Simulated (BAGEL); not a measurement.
# ROHF/6-31G(d) (density fitting with qzvpp-jkfit, spherical functions) run of C2H4NO2 (SMILES [O]CNC=O)

Aim: the vertical doublet–quartet gap of C2H4NO2 at ROHF/6-31G* (density fitting with qzvpp-jkfit, spherical functions), from 2 runs. 

The calculation is run with BAGEL 1.2.2.

### Step 1. The structure to begin with

The species is C2H4NO2 (9 atoms), typed as a doublet with charge 0. SMILES: `[O]CNC=O`. The shape is that of a GFN2-xTB optimisation.

Bond lengths: O1–C2 1.278 Å, C2–N3 1.451 Å, N3–C4 1.355 Å, C4–O5 1.203 Å, C2–H6 1.127 Å, C2–H7 1.127 Å, N3–H8 1.011 Å, C4–H9 1.103 Å. Some angles: O1–C2–N3 116.3°, C2–N3–C4 122.7°, N3–C4–O5 124.1°, O1–C2–H6 113.1°, O1–C2–H7 113.1°, N3–C2–H6 106.9°, N3–C2–H7 106.9°, C2–N3–H8 115.8°, C4–N3–H8 121.5°, N3–C4–H9 112.6°.

### Step 2. The energy at ROHF/6-31G(d) (density fitting with qzvpp-jkfit, spherical functions)

File input.json:

```json
{ "bagel": [

{
  "title": "molecule",
  "basis": "6-31gs.json",
  "df_basis": "qzvpp-jkfit",
  "angstrom": "true",
  "geometry": [
    { "atom": "O", "xyz": [    1.055320,   -1.810600,   -0.740050 ] },
    { "atom": "C", "xyz": [    0.858750,   -0.620890,   -0.316010 ] },
    { "atom": "N", "xyz": [   -0.516150,   -0.260970,   -0.022440 ] },
    { "atom": "C", "xyz": [   -0.871580,    0.964730,    0.432800 ] },
    { "atom": "O", "xyz": [   -0.093620,    1.859970,    0.636100 ] },
    { "atom": "H", "xyz": [    1.465550,   -0.371740,    0.600550 ] },
    { "atom": "H", "xyz": [    1.263110,    0.169410,   -1.010380 ] },
    { "atom": "H", "xyz": [   -1.202950,   -0.985510,   -0.179640 ] },
    { "atom": "H", "xyz": [   -1.958430,    1.055610,    0.599060 ] }
  ]
},
{
  "title": "rohf",
  "nopen": 1
},
{
  "title": "print",
  "file": "orbitals.molden",
  "orbitals": "true"
}

]}
```

The basis set 6-31G* is read from a file made from the Basis Set Exchange's data (not shown).

Started as:

```sh
BAGEL_NUM_THREADS=1 BAGEL input.json > input.out
```

The program printed:

```text
* using 1 threads per process

  ===============================================================
  ===============================================================

  *** Geometry ***

  { "atom" : "O", "xyz" : [      1.994266,     -3.421538,     -1.398492 ] },
  { "atom" : "C", "xyz" : [      1.622802,     -1.173312,     -0.597172 ] },
  { "atom" : "N", "xyz" : [     -0.975382,     -0.493162,     -0.042405 ] },
  { "atom" : "C", "xyz" : [     -1.647047,      1.823075,      0.817873 ] },
  { "atom" : "O", "xyz" : [     -0.176916,      3.514834,      1.202055 ] },
  { "atom" : "H", "xyz" : [      2.769488,     -0.702487,      1.134875 ] },
  { "atom" : "H", "xyz" : [      2.386932,      0.320139,     -1.909341 ] },
  { "atom" : "H", "xyz" : [     -2.273246,     -1.862344,     -0.339470 ] },
  { "atom" : "H", "xyz" : [     -3.700896,      1.994814,      1.132059 ] },

  Number of auxiliary basis functions:      453

  Since a DF basis is specified, we compute 2- and 3-index integrals:
    o Being stored without compression. Storage requirement is 0.022 GB

  Number of basis functions:       78
  Number of electrons      :       39

    * METHOD: MOLECULE                             0.19

  *** Open-shell HF ***

  === Nuclear Repulsion ===
   169.2068909059

      * DIIS with orbital gradients will be used.

  === ROHF iteration (6-31gs.json) ===
      0       -281.75868231          0.05192213           0.11
      1       -281.93762783          0.04360271           0.11
      2       -282.02234405          0.03255349           0.11
      3       -282.15326356          0.00524706           0.11
      4       -282.16480197          0.00349128           0.11
      5       -282.17468528          0.00195698           0.11
      6       -282.17808814          0.00064771           0.11
      7       -282.17933317          0.00025874           0.11
      8       -282.17923516          0.00008052           0.11
      9       -282.17926148          0.00004431           0.11
     10       -282.17928027          0.00000843           0.11
     11       -282.17927645          0.00000337           0.11
     12       -282.17927775          0.00000124           0.11
     13       -282.17927787          0.00000032           0.11
     14       -282.17927817          0.00000017           0.11
     15       -282.17927818          0.00000012           0.11
     16       -282.17927818          0.00000009           0.11
     17       -282.17927818          0.00000008           0.11
     18       -282.17927818          0.00000008           0.11
     19       -282.17927818          0.00000006           0.11
     20       -282.17927818          0.00000004           0.11
     21       -282.17927818          0.00000003           0.11
     22       -282.17927818          0.00000002           0.11
     23       -282.17927818          0.00000001           0.11
     24       -282.17927818          0.00000001           0.11
    * SCF iteration converged.

    * S^2 (ROHF) is 0.7500

    * Permanent dipole moment:
           (    0.693296,     0.795408,     0.180686) a.u.

    * METHOD: ROHF                                 2.93

    * METHOD: PRINT                                0.01

  ===============================================================
```

Wall time 3.3 s (1 thread of Arm Neoverse V2, shared host); peak memory 0.1 GiB.

### Step 3. The quartet at the same level

File job.json:

```json
{ "bagel": [

{
  "title": "molecule",
  "basis": "6-31gs.json",
  "df_basis": "qzvpp-jkfit",
  "angstrom": true,
  "geometry": [
    { "atom": "O", "xyz": [       1.055320,      -1.810600,      -0.740050 ] },
    { "atom": "C", "xyz": [       0.858750,      -0.620890,      -0.316010 ] },
    { "atom": "N", "xyz": [      -0.516150,      -0.260970,      -0.022440 ] },
    { "atom": "C", "xyz": [      -0.871580,       0.964730,       0.432800 ] },
    { "atom": "O", "xyz": [      -0.093620,       1.859970,       0.636100 ] },
    { "atom": "H", "xyz": [       1.465550,      -0.371740,       0.600550 ] },
    { "atom": "H", "xyz": [       1.263110,       0.169410,      -1.010380 ] },
    { "atom": "H", "xyz": [      -1.202950,      -0.985510,      -0.179640 ] },
    { "atom": "H", "xyz": [      -1.958430,       1.055610,       0.599060 ] }
  ]
},

{
  "title": "rohf",
  "nopen": 3
},

{
  "title": "print",
  "file": "orbitals.molden",
  "orbitals": true
}

]}
```

The basis set 6-31G* is read from a file made from the Basis Set Exchange's data (not shown).

Started as:

```sh
BAGEL_NUM_THREADS=1 BAGEL job.json > job.out
```

The program printed:

```text
* using 1 threads per process

  ===============================================================
  ===============================================================

  *** Geometry ***

  { "atom" : "O", "xyz" : [      1.994266,     -3.421538,     -1.398492 ] },
  { "atom" : "C", "xyz" : [      1.622802,     -1.173312,     -0.597172 ] },
  { "atom" : "N", "xyz" : [     -0.975382,     -0.493162,     -0.042405 ] },
  { "atom" : "C", "xyz" : [     -1.647047,      1.823075,      0.817873 ] },
  { "atom" : "O", "xyz" : [     -0.176916,      3.514834,      1.202055 ] },
  { "atom" : "H", "xyz" : [      2.769488,     -0.702487,      1.134875 ] },
  { "atom" : "H", "xyz" : [      2.386932,      0.320139,     -1.909341 ] },
  { "atom" : "H", "xyz" : [     -2.273246,     -1.862344,     -0.339470 ] },
  { "atom" : "H", "xyz" : [     -3.700896,      1.994814,      1.132059 ] },

  Number of auxiliary basis functions:      453

  Since a DF basis is specified, we compute 2- and 3-index integrals:
    o Being stored without compression. Storage requirement is 0.022 GB

  Number of basis functions:       78
  Number of electrons      :       39

    * METHOD: MOLECULE                             0.19

  *** Open-shell HF ***

  === Nuclear Repulsion ===
   169.2068909059

      * DIIS with orbital gradients will be used.

  === ROHF iteration (6-31gs.json) ===
      0       -281.57291095          0.04450427           0.11
      1       -281.74813231          0.03427170           0.11
      2       -281.82133999          0.02535807           0.11
      3       -281.92374718          0.00719419           0.11
      4       -281.94888525          0.00563073           0.11
      5       -281.98211477          0.00441626           0.11
      6       -281.99055963          0.00408844           0.11
      7       -282.00080166          0.00197705           0.11
      8       -282.00370254          0.00134992           0.11
      9       -282.00380046          0.00034455           0.11
     10       -282.00441096          0.00014464           0.11
     11       -282.00441555          0.00007880           0.11
     12       -282.00441318          0.00005803           0.11
     13       -282.00441388          0.00003234           0.11
     14       -282.00441633          0.00001209           0.11
     15       -282.00441867          0.00000535           0.11
     16       -282.00441909          0.00000267           0.11
     17       -282.00441922          0.00000106           0.11
     18       -282.00441862          0.00000048           0.11
     19       -282.00441841          0.00000039           0.11
     20       -282.00441837          0.00000037           0.11
     21       -282.00441836          0.00000034           0.11
     22       -282.00441835          0.00000027           0.11
     23       -282.00441835          0.00000015           0.11
     24       -282.00441836          0.00000010           0.11
     25       -282.00441837          0.00000007           0.11
     26       -282.00441837          0.00000004           0.11
     27       -282.00441836          0.00000003           0.11
     28       -282.00441836          0.00000003           0.11
     29       -282.00441836          0.00000002           0.11
     30       -282.00441836          0.00000002           0.11
     31       -282.00441836          0.00000002           0.11
     32       -282.00441836          0.00000001           0.11
     33       -282.00441836          0.00000001           0.11
     34       -282.00441836          0.00000001           0.11
    * SCF iteration converged.

    * S^2 (ROHF) is 3.7500

    * Permanent dipole moment:
           (    0.386011,     0.048480,    -0.031857) a.u.

    * METHOD: ROHF                                 4.01

    * METHOD: PRINT                                0.01

  ===============================================================
```

Run time: 4.5 s. Hardware: 1 thread of Arm Neoverse V2, shared host; peak memory 0.1 GiB.

### Step 4. Summary of results

Level: ROHF/6-31G* (density fitting with qzvpp-jkfit, spherical functions).

| quantity | value |
| --- | --- |
| doublet: total energy | -282.17928 Eh |
| doublet: dipole moment | 2.72 D |
| doublet: ⟨S²⟩ | 0.750 |
| quartet: total energy | -282.00442 Eh |
| quartet: dipole moment | 0.99 D |
| quartet: ⟨S²⟩ | 3.750 |
| vertical energy of the quartet above the doublet | 4.758 eV |

What this shows: At this shape the quartet lies 4.76 eV (459 kJ/mol) above the doublet.
